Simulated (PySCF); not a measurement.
**C4H3F: spin-spin couplings at several levels of theory**

Aim: compute the spin-spin couplings of C4H3F (`FC=C1C=C1`) at several levels, and see how far they spread and what each costs.

Computed with PySCF 2.14.0, with density-fitted response routines of our own, on a single molecule in the gas phase. Atoms count from 0, in the outputs and in this text.

### 1 The molecule as given

8 atoms, charge 0, multiplicity 1; geometry from: PBE0-D3(BJ)/def2-SVP.

Bonds of the start (Å): F0–C1 1.35, C1–C2 1.32, C2–C3 1.44, C3–C4 1.32, C4–C2 1.44, C1–H5 1.09, C3–H6 1.09, C4–H7 1.09.

### 2 Indirect couplings: LDA/pcJ-1

Job settings and geometry (Å):

```
{"job": {"kind": "j", "xc": "LDA", "basis": "pcJ-1"}, "charge": 0, "multiplicity": 1}
F      1.895199     0.864102     1.245044
C      1.094203    -0.172300     0.929596
C      0.088787    -0.042647     0.077728
C     -0.733251     0.717592    -0.833530
C     -1.033854    -0.553637    -0.669136
H      1.355849    -1.102592     1.436440
H     -0.941293     1.671595    -1.311130
H     -1.667135    -1.401916    -0.918597
```

Method: LDA/pcJ-1 indirect spin-spin coupling, non-relativistic, gas phase.

Run with:

```sh
> OMP_NUM_THREADS=1 python probes_run.py task.json out
```

This one command runs all jobs of the session in turn.

Log:

```text
coarse grid: 7296 points
cycle   1  E = -251.7986083608  dE =  6.893e-01  |g| = 4.894e-01  |ddm| = 2.601e+00
cycle   2  E = -251.7558426962  dE =  4.277e-02  |g| = 7.148e-01  |ddm| = 1.135e+00
cycle   3  E = -251.8445255458  dE = -8.868e-02  |g| = 1.195e-01  |ddm| = 7.291e-01
cycle   4  E = -251.8458511016  dE = -1.326e-03  |g| = 7.193e-02  |ddm| = 1.287e-01
cycle   5  E = -251.8467649652  dE = -9.139e-04  |g| = 2.997e-02  |ddm| = 7.512e-02
cycle   6  E = -251.8469845815  dE = -2.196e-04  |g| = 6.747e-03  |ddm| = 2.716e-02
cycle   7  E = -251.8469936244  dE = -9.043e-06  |g| = 2.584e-03  |ddm| = 6.782e-03
final grid: 72552 points
cycle   8  E = -251.8914979193  dE = -1.132e-04  |g| = 7.785e-03  |ddm| = 1.427e-02
cycle   9  E = -251.8914425856  dE =  5.533e-05  |g| = 1.693e-02  |ddm| = 1.874e-02
cycle  10  E = -251.8915074177  dE = -6.483e-05  |g| = 2.597e-03  |ddm| = 1.475e-02
cycle  11  E = -251.8915080813  dE = -6.636e-07  |g| = 2.163e-03  |ddm| = 3.825e-03
cycle  12  E = -251.8915091779  dE = -1.097e-06  |g| = 3.410e-04  |ddm| = 1.755e-03
cycle  13  E = -251.8915092015  dE = -2.355e-08  |g| = 8.015e-05  |ddm| = 3.651e-04
cycle  14  E = -251.8915092031  dE = -1.631e-09  |g| = 2.221e-05  |ddm| = 9.421e-05
cycle  15  E = -251.8915092032  dE = -1.096e-10  |g| = 7.472e-06  |ddm| = 2.023e-05
converged SCF energy = -251.8915092032

Indirect spin-spin couplings (Hz)
  i      j    bonds     total        FC       PSO       DSO        SD
  0 F    1 C    1   -314.366  -335.636    13.172     0.655     7.444
  0 F    2 C    2      2.523    12.075   -18.269    -0.187     8.903
  0 F    3 C    3     15.711     8.781     4.000    -0.157     3.087
  0 F    4 C    3      2.328     9.970    -7.352    -0.391     0.101
  0 F    5 H    2     73.863    65.632    11.670    -1.872    -1.567
  0 F    6 H    4      8.173     6.478     2.078    -0.597     0.214
  0 F    7 H    4      4.604     6.041    -0.141    -1.398     0.102
  1 C    2 C    1    118.716   122.580    -6.809     0.284     2.661
  1 C    3 C    2     -5.268    -3.769    -1.784    -0.091     0.376
  1 C    4 C    2      2.576     3.132    -0.912    -0.086     0.443
  1 C    5 H    1    170.118   168.767    -0.237     1.047     0.541
  1 C    6 H    3      0.523     1.107    -0.119    -0.374    -0.091
  1 C    7 H    3     -2.097    -1.695     0.009    -0.333    -0.078
  2 C    3 C    1     11.513    14.121    -2.110     0.180    -0.679
  2 C    4 C    1     15.191    17.892    -2.151     0.178    -0.729
  2 C    5 H    2     20.155    21.170    -0.622    -0.374    -0.019
  2 C    6 H    2      0.904     0.586     0.666    -0.627     0.279
  2 C    7 H    2      1.766     1.471     0.662    -0.635     0.268
  3 C    4 C    1     33.492    37.874    -7.475     0.127     2.966
  3 C    5 H    3      5.892     6.552    -0.118    -0.528    -0.013
  3 C    6 H    1    198.321   197.944    -1.095     0.718     0.753
  3 C    7 H    2      1.843     2.180     0.295    -0.888     0.255
  4 C    5 H    3      1.637     1.611     0.219    -0.235     0.043
  4 C    6 H    2      2.307     2.611     0.318    -0.888     0.267
  4 C    7 H    1    196.419   195.982    -1.028     0.708     0.757
  5 H    6 H    4      0.438     0.667     1.594    -1.860     0.037
  5 H    7 H    4      1.370     1.460     0.688    -0.752    -0.026
  6 H    7 H    3      0.993     1.285     2.376    -2.508    -0.160
```

Wall time 9.6 s (1 thread of Arm Neoverse V1, shared host); peak memory 0.48 GiB.

Couplings of 1 Hz or more, nine at most for each number of bonds (isotopes 13C, 19F, 1H):

```tsv
pair	bonds	J (Hz)	Fermi contact (Hz)	dihedral (°)
F0–C1	1	-314.4	-335.6	–
C3–H6	1	198.3	197.9	–
C4–H7	1	196.4	196.0	–
C1–H5	1	170.1	168.8	–
C1–C2	1	118.7	122.6	–
C3–C4	1	33.5	37.9	–
C2–C4	1	15.2	17.9	–
C2–C3	1	11.5	14.1	–
F0–H5	2	73.9	65.6	–
C2–H5	2	20.2	21.2	–
C1–C3	2	-5.3	-3.8	–
C1–C4	2	2.6	3.1	–
F0–C2	2	2.5	12.1	–
C4–H6	2	2.3	2.6	–
C3–H7	2	1.8	2.2	–
C2–H7	2	1.8	1.5	–
F0–C3	3	15.7	8.8	0
C3–H5	3	5.9	6.6	-180
F0–C4	3	2.3	10.0	180
C1–H7	3	-2.1	-1.7	0
C4–H5	3	1.6	1.6	0
F0–H6	4	8.2	6.5	–
F0–H7	4	4.6	6.0	–
H5–H7	4	1.4	1.5	–
```

### 3 J couplings: PBE/pcJ-1

The job, as its differences from that of step 2:

```diff
@@ -1,2 +1,2 @@
-{"job": {"kind": "j", "xc": "LDA", "basis": "pcJ-1"}, "charge": 0, "multiplicity": 1}
+{"job": {"kind": "j", "xc": "PBE", "basis": "pcJ-1"}, "charge": 0, "multiplicity": 1}
 F      1.895199     0.864102     1.245044
```

Method: PBE/pcJ-1 indirect spin-spin coupling, non-relativistic, gas phase.

Log:

```text
coarse grid: 7296 points
cycle   1  E = -253.5498325623  dE =  7.257e-01  |g| = 4.940e-01  |ddm| = 2.592e+00
cycle   2  E = -253.5040760272  dE =  4.576e-02  |g| = 7.384e-01  |ddm| = 1.180e+00
cycle   3  E = -253.5972798374  dE = -9.320e-02  |g| = 1.159e-01  |ddm| = 7.628e-01
cycle   4  E = -253.5989833283  dE = -1.703e-03  |g| = 5.980e-02  |ddm| = 1.253e-01
cycle   5  E = -253.5995904543  dE = -6.071e-04  |g| = 2.844e-02  |ddm| = 6.664e-02
cycle   6  E = -253.5997876237  dE = -1.972e-04  |g| = 6.235e-03  |ddm| = 2.547e-02
cycle   7  E = -253.5997952458  dE = -7.622e-06  |g| = 2.618e-03  |ddm| = 6.605e-03
final grid: 72552 points
cycle   8  E = -253.6501198911  dE = -1.344e-04  |g| = 1.302e-02  |ddm| = 2.287e-02
cycle   9  E = -253.6499929445  dE =  1.269e-04  |g| = 2.766e-02  |ddm| = 3.268e-02
cycle  10  E = -253.6501538682  dE = -1.609e-04  |g| = 4.266e-03  |ddm| = 2.419e-02
cycle  11  E = -253.6501581249  dE = -4.257e-06  |g| = 1.424e-03  |ddm| = 4.550e-03
cycle  12  E = -253.6501585249  dE = -4.000e-07  |g| = 6.513e-04  |ddm| = 1.601e-03
cycle  13  E = -253.6501586042  dE = -7.930e-08  |g| = 2.021e-04  |ddm| = 5.934e-04
cycle  14  E = -253.6501586150  dE = -1.078e-08  |g| = 3.817e-05  |ddm| = 2.183e-04
cycle  15  E = -253.6501586154  dE = -3.569e-10  |g| = 6.995e-06  |ddm| = 3.380e-05
converged SCF energy = -253.6501586154

Indirect spin-spin couplings (Hz)
  i      j    bonds     total        FC       PSO       DSO        SD
  0 F    1 C    1   -327.732  -345.310    10.919     0.659     6.000
  0 F    2 C    2     12.322    19.238   -17.210    -0.186    10.480
  0 F    3 C    3     15.949     8.957     3.617    -0.157     3.532
  0 F    4 C    3      3.687    11.141    -7.093    -0.391     0.029
  0 F    5 H    2     84.824    76.990    11.537    -1.871    -1.833
  0 F    6 H    4      8.402     6.800     1.943    -0.597     0.256
  0 F    7 H    4      4.657     6.163    -0.179    -1.399     0.073
  1 C    2 C    1    133.404   136.322    -6.557     0.285     3.354
  1 C    3 C    2     -5.972    -4.607    -1.722    -0.091     0.448
  1 C    4 C    2      2.960     3.470    -0.930    -0.086     0.507
  1 C    5 H    1    198.772   197.438    -0.224     1.044     0.514
  1 C    6 H    3     -0.085     0.503    -0.113    -0.375    -0.100
  1 C    7 H    3     -3.007    -2.594     0.007    -0.333    -0.087
  2 C    3 C    1     17.836    20.546    -2.038     0.181    -0.853
  2 C    4 C    1     21.731    24.536    -2.080     0.179    -0.904
  2 C    5 H    2     22.124    23.116    -0.624    -0.374     0.007
  2 C    6 H    2      1.580     1.252     0.678    -0.628     0.278
  2 C    7 H    2      2.489     2.185     0.673    -0.636     0.268
  3 C    4 C    1     45.668    48.342    -7.049     0.129     4.245
  3 C    5 H    3      7.456     8.104    -0.106    -0.528    -0.013
  3 C    6 H    1    227.665   227.261    -1.041     0.713     0.732
  3 C    7 H    2     -0.328    -0.026     0.287    -0.888     0.298
  4 C    5 H    3      1.563     1.539     0.210    -0.235     0.050
  4 C    6 H    2      0.123     0.389     0.310    -0.888     0.312
  4 C    7 H    1    225.475   225.015    -0.980     0.703     0.737
  5 H    6 H    4      0.637     0.861     1.598    -1.862     0.039
  5 H    7 H    4      1.874     1.968     0.688    -0.753    -0.029
  6 H    7 H    3      1.457     1.799     2.365    -2.511    -0.195
```

Run time: 15 s. Hardware: 1 thread of Arm Neoverse V1, shared host; peak memory 0.44 GiB.

In short: J(F0,C1) -327.7 Hz, J(C3,H6) 227.7 Hz, J(C4,H7) 225.5 Hz.

### 4 Spin-spin couplings: KT2/pcJ-1

The job, as its differences from that of step 3:

```diff
@@ -1,2 +1,2 @@
-{"job": {"kind": "j", "xc": "PBE", "basis": "pcJ-1"}, "charge": 0, "multiplicity": 1}
+{"job": {"kind": "j", "xc": "KT2", "basis": "pcJ-1"}, "charge": 0, "multiplicity": 1}
 F      1.895199     0.864102     1.245044
```

Method: KT2/pcJ-1 indirect spin-spin coupling, non-relativistic, gas phase.

Log:

```text
coarse grid: 7296 points
cycle   1  E = -257.9222748579  dE =  7.566e-01  |g| = 6.092e-01  |ddm| = 2.590e+00
cycle   2  E = -257.8175991919  dE =  1.047e-01  |g| = 1.025e+00  |ddm| = 1.554e+00
cycle   3  E = -257.9812264358  dE = -1.636e-01  |g| = 1.570e-01  |ddm| = 1.133e+00
cycle   4  E = -257.9856517020  dE = -4.425e-03  |g| = 6.340e-02  |ddm| = 1.852e-01
cycle   5  E = -257.9864859889  dE = -8.343e-04  |g| = 2.883e-02  |ddm| = 7.767e-02
cycle   6  E = -257.9866912485  dE = -2.053e-04  |g| = 7.062e-03  |ddm| = 2.908e-02
cycle   7  E = -257.9867011723  dE = -9.924e-06  |g| = 3.252e-03  |ddm| = 8.690e-03
cycle   8  E = -257.9867035604  dE = -2.388e-06  |g| = 9.810e-04  |ddm| = 3.101e-03
final grid: 72552 points
cycle   9  E = -258.0344199958  dE = -5.548e-04  |g| = 3.198e-02  |ddm| = 4.150e-02
cycle  10  E = -258.0339807684  dE =  4.392e-04  |g| = 5.875e-02  |ddm| = 6.637e-02
cycle  11  E = -258.0345609427  dE = -5.802e-04  |g| = 7.195e-03  |ddm| = 5.250e-02
cycle  12  E = -258.0345699525  dE = -9.010e-06  |g| = 3.878e-03  |ddm| = 9.670e-03
cycle  13  E = -258.0345735142  dE = -3.562e-06  |g| = 8.607e-04  |ddm| = 3.728e-03
cycle  14  E = -258.0345737119  dE = -1.977e-07  |g| = 1.173e-04  |ddm| = 9.307e-04
cycle  15  E = -258.0345737138  dE = -1.912e-09  |g| = 7.632e-05  |ddm| = 1.668e-04
cycle  16  E = -258.0345737151  dE = -1.306e-09  |g| = 2.917e-05  |ddm| = 8.196e-05
cycle  17  E = -258.0345737153  dE = -2.234e-10  |g| = 5.010e-06  |ddm| = 2.888e-05
converged SCF energy = -258.0345737153

Indirect spin-spin couplings (Hz)
  i      j    bonds     total        FC       PSO       DSO        SD
  0 F    1 C    1   -335.026  -353.185    12.035     0.661     5.463
  0 F    2 C    2      4.385     9.011   -15.882    -0.186    11.442
  0 F    3 C    3     14.129     7.409     3.177    -0.157     3.700
  0 F    4 C    3      0.548     7.959    -7.002    -0.391    -0.019
  0 F    5 H    2     90.695    82.821    11.955    -1.885    -2.196
  0 F    6 H    4      8.822     7.344     1.797    -0.601     0.281
  0 F    7 H    4      5.115     6.654    -0.247    -1.402     0.111
  1 C    2 C    1    117.314   119.538    -6.035     0.284     3.527
  1 C    3 C    2     -7.260    -5.991    -1.649    -0.091     0.471
  1 C    4 C    2      1.175     1.650    -0.914    -0.086     0.525
  1 C    5 H    1    218.439   217.126    -0.254     1.026     0.542
  1 C    6 H    3     -0.261     0.332    -0.113    -0.375    -0.104
  1 C    7 H    3     -3.899    -3.473     0.001    -0.334    -0.092
  2 C    3 C    1      8.344    10.900    -1.853     0.180    -0.883
  2 C    4 C    1     12.190    14.836    -1.888     0.178    -0.937
  2 C    5 H    2     26.881    27.875    -0.580    -0.377    -0.036
  2 C    6 H    2     -0.078    -0.441     0.693    -0.630     0.301
  2 C    7 H    2      0.872     0.535     0.686    -0.638     0.289
  3 C    4 C    1     33.239    35.284    -6.426     0.128     4.254
  3 C    5 H    3      8.858     9.492    -0.092    -0.529    -0.012
  3 C    6 H    1    246.597   246.052    -0.953     0.689     0.808
  3 C    7 H    2     -1.901    -1.522     0.271    -0.890     0.240
  4 C    5 H    3      1.695     1.688     0.196    -0.236     0.047
  4 C    6 H    2     -1.354    -1.011     0.294    -0.891     0.254
  4 C    7 H    1    244.177   243.578    -0.894     0.679     0.813
  5 H    6 H    4      0.900     1.123     1.598    -1.867     0.047
  5 H    7 H    4      2.618     2.724     0.685    -0.757    -0.033
  6 H    7 H    3      1.836     2.261     2.348    -2.521    -0.252
```

Wall time 16 s (1 thread of Arm Neoverse V1, shared host); peak memory 0.44 GiB.

In short: J(F0,C1) -335.0 Hz, J(C3,H6) 246.6 Hz, J(C4,H7) 244.2 Hz.

### 5 Spin-spin couplings: PBE0/pcJ-1

The job, as its differences from that of step 4:

```diff
@@ -1,2 +1,2 @@
-{"job": {"kind": "j", "xc": "KT2", "basis": "pcJ-1"}, "charge": 0, "multiplicity": 1}
+{"job": {"kind": "j", "xc": "PBE0", "basis": "pcJ-1"}, "charge": 0, "multiplicity": 1}
 F      1.895199     0.864102     1.245044
```

Method: PBE0/pcJ-1 indirect spin-spin coupling, non-relativistic, gas phase.

Log:

```text
coarse grid: 7296 points
cycle   1  E = -253.5819955069  dE =  8.638e-01  |g| = 4.280e-01  |ddm| = 2.538e+00
cycle   2  E = -253.5749204373  dE =  7.075e-03  |g| = 5.297e-01  |ddm| = 8.180e-01
cycle   3  E = -253.6159876794  dE = -4.107e-02  |g| = 6.149e-02  |ddm| = 4.495e-01
cycle   4  E = -253.6164516945  dE = -4.640e-04  |g| = 3.167e-02  |ddm| = 6.207e-02
cycle   5  E = -253.6166656173  dE = -2.139e-04  |g| = 9.577e-03  |ddm| = 3.027e-02
cycle   6  E = -253.6166847177  dE = -1.910e-05  |g| = 3.283e-03  |ddm| = 8.335e-03
cycle   7  E = -253.6166869704  dE = -2.253e-06  |g| = 9.052e-04  |ddm| = 2.911e-03
final grid: 72552 points
cycle   8  E = -253.6534459835  dE = -9.017e-05  |g| = 5.838e-03  |ddm| = 1.640e-02
cycle   9  E = -253.6534417767  dE =  4.207e-06  |g| = 7.713e-03  |ddm| = 1.041e-02
cycle  10  E = -253.6534536183  dE = -1.184e-05  |g| = 1.154e-03  |ddm| = 5.961e-03
cycle  11  E = -253.6534538575  dE = -2.392e-07  |g| = 3.179e-04  |ddm| = 1.079e-03
cycle  12  E = -253.6534538737  dE = -1.616e-08  |g| = 1.830e-04  |ddm| = 3.468e-04
cycle  13  E = -253.6534538812  dE = -7.554e-09  |g| = 1.038e-05  |ddm| = 1.389e-04
cycle  14  E = -253.6534538812  dE = -2.558e-12  |g| = 9.372e-06  |ddm| = 1.605e-05
converged SCF energy = -253.6534538812

Indirect spin-spin couplings (Hz)
  i      j    bonds     total        FC       PSO       DSO        SD
  0 F    1 C    1   -297.003  -315.275    13.381     0.660     4.232
  0 F    2 C    2     21.312    27.321   -16.867    -0.186    11.045
  0 F    3 C    3     15.189     7.982     3.825    -0.157     3.539
  0 F    4 C    3      4.735    11.854    -6.886    -0.391     0.157
  0 F    5 H    2     89.646    81.716    11.976    -1.876    -2.169
  0 F    6 H    4      7.216     5.602     1.927    -0.599     0.286
  0 F    7 H    4      3.599     4.923    -0.015    -1.400     0.092
  1 C    2 C    1    141.146   143.389    -6.754     0.283     4.228
  1 C    3 C    2     -6.823    -5.509    -1.768    -0.091     0.545
  1 C    4 C    2      2.827     3.283    -0.961    -0.086     0.591
  1 C    5 H    1    206.132   204.952    -0.267     1.031     0.418
  1 C    6 H    3     -0.737    -0.134    -0.126    -0.375    -0.102
  1 C    7 H    3     -3.686    -3.250    -0.010    -0.334    -0.092
  2 C    3 C    1     22.085    25.029    -2.109     0.179    -1.015
  2 C    4 C    1     26.517    29.487    -2.116     0.177    -1.032
  2 C    5 H    2     19.463    20.449    -0.636    -0.377     0.026
  2 C    6 H    2      1.813     1.520     0.643    -0.630     0.280
  2 C    7 H    2      2.709     2.430     0.644    -0.638     0.273
  3 C    4 C    1     53.461    55.276    -6.944     0.127     5.001
  3 C    5 H    3      7.790     8.448    -0.125    -0.529    -0.004
  3 C    6 H    1    235.260   235.155    -1.252     0.699     0.657
  3 C    7 H    2     -2.146    -1.927     0.351    -0.890     0.320
  4 C    5 H    3      1.551     1.522     0.213    -0.236     0.052
  4 C    6 H    2     -1.695    -1.512     0.374    -0.890     0.332
  4 C    7 H    1    233.062   232.890    -1.178     0.690     0.661
  5 H    6 H    4      0.665     0.891     1.593    -1.865     0.047
  5 H    7 H    4      2.092     2.197     0.688    -0.757    -0.037
  6 H    7 H    3      2.404     2.767     2.397    -2.518    -0.242
```

Run time: 19 s. Hardware: 1 thread of Arm Neoverse V1, shared host; peak memory 0.7 GiB.

Key values: J(F0,C1) -297.0 Hz, J(C3,H6) 235.3 Hz, J(C4,H7) 233.1 Hz.

### 6 Indirect couplings: B97-2/pcJ-1

The job, as its differences from that of step 5:

```diff
@@ -1,2 +1,2 @@
-{"job": {"kind": "j", "xc": "PBE0", "basis": "pcJ-1"}, "charge": 0, "multiplicity": 1}
+{"job": {"kind": "j", "xc": "B97-2", "basis": "pcJ-1"}, "charge": 0, "multiplicity": 1}
 F      1.895199     0.864102     1.245044
```

Method: B97-2/pcJ-1 indirect spin-spin coupling, non-relativistic, gas phase.

Log:

```text
coarse grid: 7296 points
cycle   1  E = -253.7864499221  dE =  8.443e-01  |g| = 4.606e-01  |ddm| = 2.546e+00
cycle   2  E = -253.7711220476  dE =  1.533e-02  |g| = 6.033e-01  |ddm| = 8.985e-01
cycle   3  E = -253.8243756880  dE = -5.325e-02  |g| = 6.673e-02  |ddm| = 5.154e-01
cycle   4  E = -253.8249697636  dE = -5.941e-04  |g| = 3.509e-02  |ddm| = 7.206e-02
cycle   5  E = -253.8252333468  dE = -2.636e-04  |g| = 1.084e-02  |ddm| = 3.390e-02
cycle   6  E = -253.8252587636  dE = -2.542e-05  |g| = 3.431e-03  |ddm| = 9.557e-03
cycle   7  E = -253.8252612049  dE = -2.441e-06  |g| = 1.039e-03  |ddm| = 3.252e-03
final grid: 72552 points
cycle   8  E = -253.8536050523  dE = -1.067e-04  |g| = 8.415e-03  |ddm| = 1.993e-02
cycle   9  E = -253.8535936074  dE =  1.144e-05  |g| = 1.163e-02  |ddm| = 1.239e-02
cycle  10  E = -253.8536133115  dE = -1.970e-05  |g| = 1.177e-03  |ddm| = 8.789e-03
cycle  11  E = -253.8536135144  dE = -2.029e-07  |g| = 7.265e-04  |ddm| = 1.424e-03
cycle  12  E = -253.8536136358  dE = -1.213e-07  |g| = 9.560e-05  |ddm| = 5.386e-04
cycle  13  E = -253.8536136378  dE = -2.004e-09  |g| = 2.969e-05  |ddm| = 9.511e-05
cycle  14  E = -253.8536136379  dE = -1.835e-10  |g| = 1.038e-05  |ddm| = 2.701e-05
converged SCF energy = -253.8536136379

Indirect spin-spin couplings (Hz)
  i      j    bonds     total        FC       PSO       DSO        SD
  0 F    1 C    1   -284.326  -303.191    12.920     0.660     5.284
  0 F    2 C    2     15.421    22.282   -16.295    -0.186     9.621
  0 F    3 C    3     15.147     8.617     3.630    -0.157     3.057
  0 F    4 C    3      5.471    12.381    -6.723    -0.391     0.204
  0 F    5 H    2     82.825    74.587    11.884    -1.878    -1.769
  0 F    6 H    4      7.151     5.658     1.867    -0.600     0.227
  0 F    7 H    4      3.697     5.027    -0.017    -1.401     0.088
  1 C    2 C    1    138.257   141.043    -6.596     0.284     3.527
  1 C    3 C    2     -6.127    -4.775    -1.729    -0.091     0.469
  1 C    4 C    2      3.068     3.591    -0.951    -0.086     0.515
  1 C    5 H    1    198.059   196.797    -0.276     1.030     0.508
  1 C    6 H    3     -0.595    -0.001    -0.120    -0.375    -0.099
  1 C    7 H    3     -3.351    -2.920    -0.006    -0.334    -0.092
  2 C    3 C    1     20.940    23.650    -2.054     0.179    -0.836
  2 C    4 C    1     25.300    28.043    -2.064     0.177    -0.857
  2 C    5 H    2     19.495    20.530    -0.628    -0.377    -0.030
  2 C    6 H    2      1.958     1.653     0.648    -0.630     0.288
  2 C    7 H    2      2.859     2.571     0.648    -0.639     0.278
  3 C    4 C    1     50.962    53.709    -6.748     0.128     3.873
  3 C    5 H    3      7.319     7.968    -0.114    -0.529    -0.006
  3 C    6 H    1    225.891   225.652    -1.205     0.699     0.745
  3 C    7 H    2     -1.556    -1.256     0.345    -0.890     0.245
  4 C    5 H    3      1.494     1.480     0.212    -0.236     0.039
  4 C    6 H    2     -1.122    -0.855     0.368    -0.891     0.255
  4 C    7 H    1    223.804   223.501    -1.134     0.689     0.748
  5 H    6 H    4      0.612     0.830     1.596    -1.866     0.052
  5 H    7 H    4      1.763     1.870     0.688    -0.757    -0.038
  6 H    7 H    3      1.502     1.858     2.390    -2.519    -0.227
```

It took 19 s on 1 thread of Arm Neoverse V1, shared host; peak memory 0.8 GiB.

In short: J(F0,C1) -284.3 Hz, J(C3,H6) 225.9 Hz, J(C4,H7) 223.8 Hz.

(Continued in part 2 of 2.)
